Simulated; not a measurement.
Basis-set extrapolation for C$_{4}$H$_{5}$F (`FC1C=CC1`) (PBE0-D4/def2-TZVP geometry, frozen core). Multiplicity 1, RHF reference.

```csv
,def2-TZVPP,def2-QZVPP
HF,-253.857259,-253.868393
MP2 correlation,-0.893221,-0.958771
CCSD(T) correlation,-0.961116,not run
```

Energies in hartree. Use E(X) = E(∞) + A·exp(−7.88·√X) for Hartree–Fock and E(X) = E(∞) + B·X^(−2.97) for correlation, with X = 3 and 4, and add CCSD(T) minus MP2 of the smaller set to the MP2 limit.

Question: What is the CCSD(T) energy at the basis-set limit?

Answer: HF limit: -253.868393 + (-0.011134) × 0.13774 = -253.86993. MP2 limit: -0.958771 + (-0.065550) × 0.74074 = -1.00733. Higher-order term: -0.961116 − (-0.893221) = -0.06789. Total: -254.94515 hartree, 332.8 kJ/mol below CCSD(T)/def2-TZVPP.

Wall-clock times of runs on this molecule (10 atoms): PBE0-D4/def2-TZVPP single point, 3.7 s; PBE0-D4/def2-TZVP vibrational analysis, 3.6 min. They ran on 2 threads (processor not recorded). The program was a development build.
